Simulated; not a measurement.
One change: `CCOC#N` becomes `N#COCF`.

PBE0-D4/def2-TZVP geometries, multiplicity 1. Each molecule was computed in one conformer, which needn't be the lowest.

```
                                          property  `CCOC#N`
                 LUMO energy (PBE/def2-TZVPP) / eV     -0.21
size of the dipole moment (ωB97M-V/def2-TZVPP) / D      4.77
    size of the dipole moment (PBE/def2-TZVPP) / D      4.70
             HOMO–LUMO gap (B3LYP/def2-TZVPP) / eV      8.53
              HOMO–LUMO gap (PBE0/def2-TZVPP) / eV      9.13
                LUMO energy (PBE0/def2-TZVPP) / eV      0.71
```

Problem. What does the change do to each property? (An estimate is asked.)

Solution. The calculation gave: 
```json
{"property": "LUMO energy (PBE/def2-TZVPP) / eV", "`N#COCF`": "-0.42", "shift": "-0.21"}
{"property": "size of the dipole moment (ωB97M-V/def2-TZVPP) / D", "`N#COCF`": "4.24", "shift": "-0.53"}
{"property": "size of the dipole moment (PBE/def2-TZVPP) / D", "`N#COCF`": "4.15", "shift": "-0.55"}
{"property": "HOMO–LUMO gap (B3LYP/def2-TZVPP) / eV", "`N#COCF`": "9.07", "shift": "0.54"}
{"property": "HOMO–LUMO gap (PBE0/def2-TZVPP) / eV", "`N#COCF`": "9.68", "shift": "0.55"}
{"property": "LUMO energy (PBE0/def2-TZVPP) / eV", "`N#COCF`": "0.58", "shift": "-0.13"}
```

With PBE0 the HOMO falls by 0.68 eV and the LUMO falls by 0.13 eV, so the gap widens by about 0.55 eV. PBE moves the HOMO by -0.68 eV and ωB97M-V by -0.70 eV. Dipoles are sizes alone; their direction can turn.

B3LYP here is the variant with VWN-RPA as its local correlation; programs differ in this.

Positive LUMOs are unbound, so they and the gaps depend on the basis.

Wall times of runs on species here (7 to 10 atoms): PBE0-D4/def2-TZVPP single point (2 runs), 1.3 to 1.8 s each; B97M-V/def2-TZVPP single point, 3.4 s; wB97M-V/def2-TZVPP single point (2 runs), 4.5 to 6 s each; PBE0-D4/def2-TZVP relaxation (2 runs), 11 to 23 s each; PBE0-D4/def2-TZVP vibrational analysis, 64 s. They ran on 2 threads of AMD EPYC 7R13 or AMD EPYC 9R45. The hosts were shared, and the program was a development build.
